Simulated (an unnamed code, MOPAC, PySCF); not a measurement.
Bonds to the group Y in Y-Sn(OCH3)3. Isolated molecules, 0 K electronic values unless said otherwise. Each species was relaxed from one start; no search for lower structures was made at this level. In the def2 sets, heavy atoms carry core potentials. Strings in code marks are SMILES.

Quantity: electronic energy of homolysis of the metal–ligand bond (relaxed doublet parts, no counterpoise, zero-point or spin–orbit term), in kJ/mol. HF references are unrestricted for open shells and restricted for singlets. Semi-empirical values (MOPAC) are differences of heats of formation. In def2-SVP and cc-pVDZ the basis set superposition error makes bonds too strong.

Level 1: PBE0-D3(BJ)/def2-SVP (PySCF)
Level 2: frozen-core MP2/def2-SVP // PBE0-D3(BJ)/def2-SVP (unnamed code)
Level 3: HF/6-31G* (LANL2DZ on Sn) // PBE0-D3(BJ)/def2-SVP (PySCF)
Level 4: AM1 // PBE0-D3(BJ)/def2-SVP (MOPAC)

```csv
species,level 2,level 3,level 4
trifluoromethyl: `F[C](F)([Sn]([O]C)([O]C)[O]C)F`,256.8,190.6,46.3
but-3-enyl: `C[O][Sn]([CH2]CC=C)([O]C)[O]C`,313.3,231.7,139.8
ethyl: `C[CH2][Sn]([O]C)([O]C)[O]C`,296.3,230.1,149.4
tert-butyl: `C[O][Sn]([O]C)([O]C)[C](C)(C)C`,284.6,196.6,77.6
cyclopentyl: `[O]([Sn]([O]C)([O]C)[CH]1CCCC1)C`,288.0,203.5,97.9
```

**Question.** What does level 1 give for each?

**Answer.** 
- trifluoromethyl: `F[C](F)([Sn]([O]C)([O]C)[O]C)F`: 232.5
- but-3-enyl: `C[O][Sn]([CH2]CC=C)([O]C)[O]C`: 275.5
- ethyl: `C[CH2][Sn]([O]C)([O]C)[O]C`: 263.1
- tert-butyl: `C[O][Sn]([O]C)([O]C)[C](C)(C)C`: 237.3
- cyclopentyl: `[O]([Sn]([O]C)([O]C)[CH]1CCCC1)C`: 245.4
